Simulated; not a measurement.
Input (RPA@PBE/cc-pVTZ):

Input:
```yaml
crystal:
  periodic: [false, false, false]
  atoms:
    - {symbol: C, position_ang: [0.00313871, 0.00322016, 0.46466816]}
    - {symbol: C, position_ang: [0.00177110, 1.41418985, -0.05949539]}
    - {symbol: H, position_ang: [-0.00580762, 1.46685517, -1.19524775]}
    - {symbol: H, position_ang: [-0.87855294, 1.98317546, 0.26908926]}
    - {symbol: H, position_ang: [0.88819067, 1.98046155, 0.25717418]}
    - {symbol: C, position_ang: [1.22363514, -0.70949310, -0.05303159]}
    - {symbol: H, position_ang: [1.26834455, -0.74770811, -1.18850734]}
    - {symbol: H, position_ang: [2.15786680, -0.22632205, 0.26389091]}
    - {symbol: H, position_ang: [1.27221630, -1.75500801, 0.28046707]}
    - {symbol: C, position_ang: [-1.22641294, -0.70572957, -0.03650824]}
    - {symbol: H, position_ang: [-1.28655024, -0.74378352, -1.17127689]}
    - {symbol: H, position_ang: [-1.27370326, -1.75109721, 0.29763699]}
    - {symbol: H, position_ang: [-2.15479637, -0.21969735, 0.29297591]}
basis:
  gaussian:
    orbitals: cc-pVTZ
hamiltonian:
  xc: pbe
total_charge: -1
magnetization: {spin_polarized: false}
correlation: {method: rpa, electrons: outside_noble_gas}
```

End of the output:

```
WARN dft: RAYON_NUM_THREADS=4 ignored (pool sized by the plan → 4); use --threads N
Functional definition: PBE
integrals: 0.59 GiB planned
1378 factors; integrals over basis functions are off by at most 1.4e-3 eV
mean field: 1.50 GiB planned
mean field evaluation 1: about -4277.4659 eV, gradient 6.5e1 eV
mean field evaluation 2: about -4277.4516 eV, gradient 6.5e1 eV
mean field evaluation 4: about -4286.0814 eV, gradient 3.3e1 eV
mean field evaluation 8: about -4288.5216 eV, gradient 7.5e-1 eV
mean field evaluation 16: about -4288.5225 eV, gradient 3.7e-5 eV
mean field evaluation 32: about -4247.2372 eV, gradient 6.3e1 eV
mean field -4288.52253252 eV, -157.6002962051 hartree, gradient 3.4e-6 eV, S^2 0.000000; 0 other end points of the search recorded, 0 dependent functions left out
4 core orbitals not correlated
reference -4261.71387469 eV, -156.6150962014 hartree; 13, 13 occupied and 229, 229 virtual orbitals, 1378 factors
Total energy: -4295.70116041 eV, -157.8641059141 hartree
```
